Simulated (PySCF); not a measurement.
Work out the structure from these simulated measurements.

Elements present: C, F, H and O. Monoisotopic mass: 94.0230 u.

| Property | Result |
| --- | --- |
| UV, first state | lowest singlet excitation: 6.18 eV (201 nm, f = 0.020) [TDDFT CAM-B3LYP/def2-SVPD] |
| 13C NMR | chemical shifts (computed TMS as zero) by class: 167.2 (1 C), 128.1 (1 C), 54.8 (1 C) ppm [GIAO PBE0/pcSseg-1] |
| XPS | C1s 292.4, C1s 293.1, C1s 294.6, O1s 539.9, F1s 693.0, F1s 693.8 eV [ΔSCF SCAN, pcX-2 on the ionised atom, pcseg-1 elsewhere, spin-free X2C] |
| UV, strongest line | among the 8 lowest singlet transitions: S3 at 7.26 eV (171 nm, f = 0.469) [TDDFT CAM-B3LYP/def2-SVPD] |
| Couplings | largest of the computed one-bond spin–spin couplings (means over like bonds): 19F–13C -341.2, 19F–13C -303.2, 13C–1H +215.1, 13C–1H +151.6 (×3), 13C–13C +148.0, 17O–13C +31.3, 17O–13C +20.4 Hz [B3LYP/pcJ-1, spin–dipole term left out for some pairs] |
| NMR, other nuclei | isotropic shieldings of nuclei other than C and H, by class: 248 (1 O), 323 (1 F), 398 (1 F) ppm [GIAO PBE0/pcSseg-1] |
| Triplet | lowest triplet excitation (Tamm–Dancoff): 4.31 eV [TDA CAM-B3LYP/def2-SVPD] |
| 1H NMR | chemical shifts (computed TMS as zero) by class: 6.89 (1 H), 3.97 (3 H) ppm [GIAO PBE0/pcSseg-1] |
| Rotational structure | rotational constants A, B, C: 6.730, 2.505, 1.847 GHz [GFN2-xTB] |

Electronic properties: PySCF, gas phase, density fitting. Levels stand in brackets. One conformer (not necessarily the lowest) at the GFN2-xTB geometry, without solvent, vibrations or thermal averaging. NMR classes are plain means over equivalent atoms (diastereotopic ones count apart unless rotation or inversion swaps them), as if these changed places fast.

Problem. Which formula fits the mass and the elements?

Solution. C3H4F2O (calculated 94.0230). No other formula that holds each of these elements comes within 0.0003 u with a fitting electron parity and a possible valence count.

Problem. What is the compound? Reason from the data.

Solution. Numbering: `[CH3:1][O:2]/[C:3]([F:4])=[CH:5]\[F:6]`. Its formula, C3H4F2O, gives 1 degree of unsaturation: 0 rings and 1 π bond in the structure found. 3 carbons fall into 3 classes; from least to most shielded: vinylic C–F carbon [C3] (167.2 ppm), vinylic C–F carbon [C5] (128.1 ppm), methoxy carbon [C1] (54.8 ppm). Hydrogen classes from least to most shielded: 1 H on a vinylic C–F carbon, C5 (6.89 ppm), 3 H on a methoxy carbon, C1 (3.97 ppm). The other shieldings belong to: 248 ppm, ether oxygen [O2]; 323 ppm, vinyl fluorine [F4]; 398 ppm, vinyl fluorine [F6]. The couplings run between: -341.2 Hz, vinyl fluorine [F4] and vinylic C–F carbon [C3]; -303.2 Hz, vinyl fluorine [F6] and vinylic C–F carbon [C5]; +215.1 Hz, vinylic C–F carbon [C5] and its hydrogen; +151.6 Hz, methoxy carbon [C1] and its hydrogen (with 2 like pairs); +148.0 Hz, vinylic C–F carbon [C3] and vinylic C–F carbon [C5]; +31.3 Hz, ether oxygen [O2] and vinylic C–F carbon [C3]; +20.4 Hz, ether oxygen [O2] and methoxy carbon [C1]. The core levels belong to: C1s 292.4 eV, vinylic C–F carbon [C5]; C1s 293.1 eV, methoxy carbon [C1]; C1s 294.6 eV, vinylic C–F carbon [C3]; O1s 539.9 eV, ether oxygen [O2]; F1s 693.0 eV, vinyl fluorine [F6]; F1s 693.8 eV, vinyl fluorine [F4]. The hole state at 294.6 eV has ⟨S²⟩ = 0.83 against 0.75, so that value is less sure. The optimised geometry has point group Cs and is an asymmetric top. Structure: `CO/C(F)=C\F`. Computed isomers that give other values at the same levels: `FC(F)[C@@H]1CO1` (core binding energies: C1s 292.9, C1s 293.0, C1s 296.0, O1s 539.4, F1s 693.4, F1s 693.4 eV); `FC[C@@H]1O[C@@H]1F` (13C chemical shifts (computed TMS as zero) by class: 88.8 (1 C), 80.8 (1 C), 52.1 (1 C) ppm); `C[C@H](F)C(=O)F` (13C chemical shifts (computed TMS as zero) by class: 169.1 (1 C), 87.5 (1 C), 21.1 (1 C) ppm). The assignments are read from this structure; whether some other isomer fits the data as well wasn't checked.

Conformer computed: `[CH3:1][O:2]/[C:3]([F:4])=[CH:5]\[F:6]`: C1–O2–C3–F4 0°.

Run times: 7 timed runs behind this (inputs of 10 atoms) took 9 to 39 s of wall time each (median 20 s), on one thread of Arm Neoverse V1 (where recorded). Among them: PBE0/pcSseg-1 NMR shielding (3 runs), 9 to 32 s each; TDDFT CAM-B3LYP/def2-SVPD, 12 s; B3LYP/pcJ-1 indirect spin-spin coupling, 20 s. Each time covers all that its run computed. Some hosts were shared with other jobs, which can slow a run.
